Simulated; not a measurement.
in.yaml

```yaml
crystal:
  periodic: [false, false, false]
  atoms:
    - {symbol: C, position_ang: [0.023026, 0.012154, 0.002804]}
    - {symbol: H, position_ang: [0.486188, 0.650539, 0.643619]}
    - {symbol: H, position_ang: [-0.696809, -0.638628, 0.635167]}
    - {symbol: H, position_ang: [-0.608714, 0.561000, -0.608066]}
    - {symbol: H, position_ang: [0.544960, -0.717743, -0.704127]}
basis:
  gaussian: {orbitals: 6-31G, point_charges: [{charge: 1.00, position_ang: [4.225, -0.194, -0.754]}]}
correlation: {method: fic_mrcisd_q, electrons: all, active_space: {window: {electrons: 2, orbitals: 2}}}
scf: {lower_state_search: full}
magnetization: {spin_polarized: true, initial_magnetization: 0}
```

```sh
$ dft run in.yaml --threads 1 --pin off --events-out ev --progress --plain --max-ram 2393MiB
```

Task: How does this run end?

Result: Refused. The input was made wrong on purpose (active space on unrestricted orbitals), so the run isn't a sound calculation of what was asked.
```
Error: invalid value for `correlation.active_space`: it starts from restricted Hartree–Fock orbitals; set hamiltonian.xc: hf without magnetization.spin_polarized
```

The calculation behind this (5 atoms in its input) lasted 0.03 s of wall time on one thread of Intel Xeon Platinum 8581C. The host was shared, so the time is rough. The program was a development build.
